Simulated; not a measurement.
Relaxation of CH$_{2}$NOS (6 atoms, charge -1, multiplicity 1), to a largest force component of 0.015 eV/Å in at most 40 steps.

The calculation used an electronic-structure code, RKS PBE-D4/def2-SVP.

```xyz
6
Properties=species:S:1:pos:R:3
N -0.774 0.069 0.101
C 0.630 0.150 0.054
O 1.255 0.289 1.098
S 1.242 0.075 -1.523
H -1.198 0.427 0.947
H -1.234 0.337 -0.756
```

Q: Where does it end, and by what steps?

A: It converged. Limits of this set-up: an anion without diffuse functions, the dipole of an ion depends on the origin. After 8 steps the energy has fallen by 0.105 eV; H5 moved furthest, 0.06 Å.

```json
{"step": "0", "energy less start (eV)": "0.0000", "largest force component (eV/Å)": "1.715", "accepted": "yes"}
{"step": "1", "energy less start (eV)": "-0.0267", "largest force component (eV/Å)": "1.223", "accepted": "yes"}
{"step": "2", "energy less start (eV)": "-0.0930", "largest force component (eV/Å)": "0.518", "accepted": "yes"}
{"step": "3", "energy less start (eV)": "-0.0972", "largest force component (eV/Å)": "0.356", "accepted": "yes"}
{"step": "4", "energy less start (eV)": "-0.1019", "largest force component (eV/Å)": "0.157", "accepted": "yes"}
{"step": "5", "energy less start (eV)": "-0.1050", "largest force component (eV/Å)": "0.141", "accepted": "yes"}
{"step": "6", "energy less start (eV)": "-0.1053", "largest force component (eV/Å)": "0.069", "accepted": "yes"}
{"step": "7", "energy less start (eV)": "-0.1054", "largest force component (eV/Å)": "0.030", "accepted": "yes"}
{"step": "8", "energy less start (eV)": "-0.1054", "largest force component (eV/Å)": "0.004", "accepted": "yes"}
```

```xyz
6
Properties=species:S:1:pos:R:3
N -0.797 0.018 0.117
C 0.630 0.156 0.055
O 1.238 0.271 1.133
S 1.261 0.098 -1.575
H -1.180 0.485 0.951
H -1.232 0.319 -0.760
```

Whether the end is a true minimum wasn't checked by a vibrational analysis.

Time of the run: 16 s on 1 thread of Arm Neoverse V2 (shared host), peak memory 0.15 GiB.
